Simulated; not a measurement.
Match the barriers

Saddle point of CH4N2S, closed shell (CH₄N₂S ([NH][C]([NH2])[SH]) → CH₄N₂S ([NH][C]([NH2])[SH]); bonds formed: H1–N5; bonds broken: H1–N2), PBE0-D4/def2-TZVP structure:

```
8
angstrom
H -0.2048 -1.3489 0.7552
N -0.0937 -1.0326 -0.5477
C -0.0310 0.1174 0.0989
S 0.1247 1.7349 -0.5393
N -0.1345 -0.1665 1.3826
H -0.5043 -1.0873 -1.4704
H 0.5378 1.3671 -1.7619
H 0.3059 0.4160 2.0828
```

Program: an electronic-structure code. Basis: def2-TZVPP, with def2-QZVPP for the basis limit. Cores are frozen in the correlated methods. B3LYP uses VWN-RPA correlation. Extrapolation: Hartree–Fock as exp(−7.88 √X), correlation as X^−2.97. Four methods, as single points on the PBE0-D4 structures, gave these electronic barriers from the start structure: 149.6, 185.2, 191.3, 247.2 kJ/mol.

(1) The methods were, in alphabetical order, B3LYP-D4, HF, MP2, SPW92. Which gave which? (A judgement: the text doesn't fix the answer.)

The T1 diagnostic stays at or below 0.017.

Answers

(1) The calculation gives: SPW92 149.6; MP2 185.2; B3LYP-D4 191.3; HF 247.2 kJ/mol. For comparison, CCSD(T) at an estimated basis limit (MP2 extrapolated from triple and quadruple zeta, plus CCSD(T) − MP2 in triple zeta) gives 193.0 kJ/mol.

Labels in which every atom is bracketed show which atoms are joined, not bond orders.

For scale, one of the runs: CCSD(T)/def2-TZVPP, 191 basis functions, launched by `dft run in.yaml --threads 2 --pin off --events-out ev --progress --plain --max-ram 4352MiB`. Time: 64 s of wall clock on 2 CPU threads of an Arm Neoverse V2; the host was shared. Peak host memory: 2.1 GiB.
